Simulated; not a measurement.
Compare A (`C=C=C(C)OC`) with its isomer B (`C=C(C=O)CC`).

Calculated with an electronic-structure code (gas phase, PBE0-D4/def2-TZVP geometries, no zero-point term in ΔE). CCSD(T)/CBS adds triple-zeta CCSD(T) − MP2 to the extrapolated MP2 energy (def2 sets, frozen cores). DFT in def2-TZVPP. B3LYP here is the variant with VWN-RPA as its local correlation; programs differ in this. Each species was taken in one conformer, which may not be the lowest.

Q: Which isomer does CCSD(T)/CBS put lower? Give the gap. (Best estimate.)

A: Computed: B, by 159.7 kJ/mol.

Q: Give E(B) − E(A) in kJ/mol with ωB97M-V, PBE-D4, MP2/def2-TZVPP, B3LYP, CCSD/def2-TZVPP, HF/def2-TZVPP, CCSD(T)/def2-TZVPP. (Best estimate.)

A: Computed: ωB97M-V -154.2, PBE-D4 -149.5, MP2/def2-TZVPP -169.1, B3LYP -147.5, CCSD/def2-TZVPP -160.2, HF/def2-TZVPP -164.2, CCSD(T)/def2-TZVPP -160.9. None reverses the order clearly.

Largest T1 diagnostic: 0.013.

From PBE to PBE0 (25 % exact exchange), in def2-TZVPP and without D4, E(B) − E(A) moves by −4.9 kJ/mol. The D4 term adds −3.3 kJ/mol with B3LYP and −1.7 kJ/mol with PBE0; it sums over pairs of atoms, weighted by their polarisabilities, and B3LYP, whose exchange is more repulsive, gets the larger term.

Wall-clock times of runs on species here (14 atoms): PBE-D4/def2-TZVPP single point (2 runs), 2.6 to 2.8 s each; CCSD(T)/def2-TZVPP single point (2 runs), 9.2 to 15 min each. They ran on 4 threads of Arm Neoverse V2 or Intel Xeon Platinum 8488C. The hosts were shared with other jobs. The program was a development build.
